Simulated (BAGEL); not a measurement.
# C2HCl2F (SMILES FC=C(Cl)Cl): PBE0/6-31G(d) (density fitting with cc-pvqz-jkfit, spherical functions)

Aim: the energy change on altering one bond length of C2HCl2F at PBE0/6-31G* (density fitting with cc-pvqz-jkfit, spherical functions), from 2 runs. 

The calculation is run with BAGEL 1.2.2.

**1. The structure to begin with**

The species is C2HCl2F (6 atoms), meant as a singlet with charge 0. As SMILES, `FC=C(Cl)Cl`. The shape is that of a PBE0-D4/def2-TZVP optimisation.

Bond lengths: F1–C2 1.325 Å, C2–C3 1.326 Å, C3–Cl4 1.703 Å, C3–Cl5 1.711 Å, C2–H6 1.082 Å. Angles: F1–C2–C3 121.8°, C2–C3–Cl4 122.7°, C2–C3–Cl5 120.2°, Cl4–C3–Cl5 117.2°, F1–C2–H6 114.8°, C3–C2–H6 123.4°.

**2. The energy at PBE0/6-31G(d) (density fitting with cc-pvqz-jkfit, spherical functions)**

dft.json reads:

```json
{ "bagel" : [

{
  "title" : "molecule",
  "basis" : "6-31gs.json",
  "df_basis" : "cc-pvqz-jkfit",
  "angstrom" : "true",
  "geometry" : [
    { "atom" : "F", "xyz" : [       0.369860,      -1.453540,       1.016570 ] },
    { "atom" : "C", "xyz" : [       0.335170,      -0.183710,       0.639080 ] },
    { "atom" : "C", "xyz" : [      -0.249490,       0.193990,      -0.489960 ] },
    { "atom" : "Cl", "xyz" : [      -1.002700,      -0.907170,      -1.549080 ] },
    { "atom" : "Cl", "xyz" : [      -0.269610,       1.845290,      -0.936840 ] },
    { "atom" : "H", "xyz" : [       0.816790,       0.505150,       1.320220 ] }
  ]
},

{
  "title" : "ks",
  "xc_func" : "pbe0"
},

{
  "title" : "print",
  "file" : "orbitals.molden",
  "orbitals" : "true"
}

]}
```

The basis set 6-31G* is read from a file made from the Basis Set Exchange's data (not shown).

Run with:

```bash
$ BAGEL_NUM_THREADS=1 BAGEL dft.json > dft.out
```

Output:

```text
* using 1 threads per process

  ===============================================================
  ===============================================================

  *** Geometry ***

  { "atom" : "F", "xyz" : [      0.698934,     -2.746793,      1.921039 ] },
  { "atom" : "C", "xyz" : [      0.633380,     -0.347162,      1.207686 ] },
  { "atom" : "C", "xyz" : [     -0.471468,      0.366588,     -0.925890 ] },
  { "atom" : "Cl", "xyz" : [     -1.894828,     -1.714303,     -2.927337 ] },
  { "atom" : "Cl", "xyz" : [     -0.509489,      3.487093,     -1.770371 ] },
  { "atom" : "H", "xyz" : [      1.543509,      0.954595,      2.494854 ] },

  Number of auxiliary basis functions:      665

  Since a DF basis is specified, we compute 2- and 3-index integrals:
    o Being stored without compression. Storage requirement is 0.034 GB

  Number of basis functions:       80
  Number of electrons      :       56

    * METHOD: MOLECULE                             0.45

  *** Kohn-Sham DFT ***

    * Removing 11066 points whose weight is below 1.00e-10
    * Grid points: 78370

  === Nuclear Repulsion ===
   265.2574916625

       - DIIS with orbital gradients will be used.

  === KS iteration (pbe0 / 6-31gs.json) ===
      0      -1068.34725247          0.14835848           0.37
      1      -1047.89743336          0.15590708           0.35
      2      -1028.54900208          0.15215598           0.35
      3      -1079.57390950          0.12499568           0.35
      4      -1095.76870071          0.03641440           0.34
      5      -1095.52955699          0.04274620           0.35
      6      -1096.46735378          0.00540423           0.35
      7      -1096.47112418          0.00385548           0.35
      8      -1096.48004485          0.00120398           0.35
      9      -1096.48069152          0.00033776           0.34
     10      -1096.48073449          0.00011190           0.33
     11      -1096.48074129          0.00002142           0.34
     12      -1096.48074166          0.00000632           0.34
     13      -1096.48074169          0.00000280           0.34
     14      -1096.48074169          0.00000065           0.34
     15      -1096.48074169          0.00000025           0.35
     16      -1096.48074169          0.00000013           0.35
     17      -1096.48074169          0.00000003           0.35
     18      -1096.48074169          0.00000001           0.36
     19      -1096.48074169          0.00000001           0.36
    * SCF iteration converged.

    * Permanent dipole moment:
           (   -0.240693,    -0.252516,    -0.363252) a.u.

    * METHOD: KS                                   7.29

    * METHOD: PRINT                                0.01

  ===============================================================
```

Wall time 8.1 s (1 thread of Arm Neoverse V2, shared host); peak memory 0.35 GiB.

**3. The distorted shape**

job.json reads:

```json
{ "bagel": [

{
  "title": "molecule",
  "basis": "6-31gs.json",
  "df_basis": "cc-pvqz-jkfit",
  "angstrom": true,
  "geometry": [
    { "atom": "F", "xyz": [       0.385956,      -2.774607,       1.374081 ] },
    { "atom": "C", "xyz": [       0.351266,      -1.504777,       0.996591 ] },
    { "atom": "C", "xyz": [      -0.233394,      -1.127077,      -0.132449 ] },
    { "atom": "Cl", "xyz": [      -0.986604,      -2.228237,      -1.191569 ] },
    { "atom": "Cl", "xyz": [      -0.269610,       1.845290,      -0.936840 ] },
    { "atom": "H", "xyz": [       0.832886,      -0.815917,       1.677731 ] }
  ]
},

{
  "title": "ks",
  "xc_func": "pbe0"
},

{
  "title": "print",
  "file": "orbitals.molden",
  "orbitals": true
}

]}
```

The basis set 6-31G* is read from a file made from the Basis Set Exchange's data (not shown).

Run with:

```bash
$ BAGEL_NUM_THREADS=1 BAGEL job.json > job.out
```

Output:

```text
* using 1 threads per process

  ===============================================================
  ===============================================================

  *** Geometry ***

  { "atom" : "F", "xyz" : [      0.729351,     -5.243247,      2.596637 ] },
  { "atom" : "C", "xyz" : [      0.663797,     -2.843616,      1.883284 ] },
  { "atom" : "C", "xyz" : [     -0.441051,     -2.129867,     -0.250292 ] },
  { "atom" : "Cl", "xyz" : [     -1.864411,     -4.210758,     -2.251739 ] },
  { "atom" : "Cl", "xyz" : [     -0.509489,      3.487093,     -1.770371 ] },
  { "atom" : "H", "xyz" : [      1.573926,     -1.541860,      3.170452 ] },

  Number of auxiliary basis functions:      665

  Since a DF basis is specified, we compute 2- and 3-index integrals:
    o Being stored without compression. Storage requirement is 0.034 GB

  Number of basis functions:       80
  Number of electrons      :       56

    * METHOD: MOLECULE                             0.45

  *** Kohn-Sham DFT ***

    * Removing 9801 points whose weight is below 1.00e-10
    * Grid points: 79635

  === Nuclear Repulsion ===
   222.8401228135

       - DIIS with orbital gradients will be used.

  === KS iteration (pbe0 / 6-31gs.json) ===
      0      -1073.65233100          0.13365492           0.37
      1      -1051.15206101          0.18851214           0.36
      2      -1042.41516076          0.18481783           0.36
      3      -1081.81430713          0.11132289           0.36
      4      -1087.29025102          0.10288414           0.35
      5      -1089.33938962          0.06254065           0.35
      6      -1094.94007877          0.03570755           0.35
      7      -1096.02184020          0.02561355           0.35
      8      -1096.10866967          0.01363043           0.35
      9      -1096.27408942          0.00871876           0.35
     10      -1096.28387001          0.00778081           0.35
     11      -1096.31679547          0.00322342           0.35
     12      -1096.32941359          0.00110482           0.35
     13      -1096.33021600          0.00029840           0.34
     14      -1096.33029587          0.00013267           0.35
     15      -1096.33030514          0.00001133           0.35
     16      -1096.33030517          0.00001123           0.35
     17      -1096.33030525          0.00000095           0.35
     18      -1096.33030525          0.00000103           0.35
     19      -1096.33030525          0.00000016           0.35
     20      -1096.33030525          0.00000012           0.35
     21      -1096.33030525          0.00000005           0.35
     22      -1096.33030525          0.00000001           0.34
     23      -1096.33030525          0.00000001           0.35
    * SCF iteration converged.

    * Permanent dipole moment:
           (   -0.137558,     1.402197,    -0.592803) a.u.

    * METHOD: KS                                   8.72

    * METHOD: PRINT                                0.01

  ===============================================================
```

It took 9.6 s on 1 thread of Arm Neoverse V2, shared host; peak memory 0.35 GiB.

**4. Outcome**

At PBE0/6-31G* (density fitting with cc-pvqz-jkfit, spherical functions):

```
                                                          quantity           value
                                         first shape: total energy  -1096.48074 Eh
                                        first shape: dipole moment          1.28 D
                                          first shape: HOMO energy        -7.25 eV
                                          first shape: LUMO energy        -0.06 eV
                                        first shape: HOMO–LUMO gap         7.19 eV
                                     distorted shape: total energy  -1096.33031 Eh
                                    distorted shape: dipole moment          3.89 D
                                      distorted shape: HOMO energy        -8.18 eV
                                      distorted shape: LUMO energy        -5.87 eV
                                    distorted shape: HOMO–LUMO gap         2.31 eV
energy change with the C3–Cl5 bond stretched from 1.711 to 3.080 Å        4.094 eV
```

In words: One bond (distorted shape) is far stretched, which a spin-restricted single reference describes badly; a broken-symmetry solution may lie lower. With the C3–Cl5 bond stretched from 1.711 to 3.080 Å the energy rises by 4.09 eV (395 kJ/mol). The first shape isn't relaxed at this level, so the change isn't measured from a minimum. A restricted reference can't describe the breaking bond well at this length.
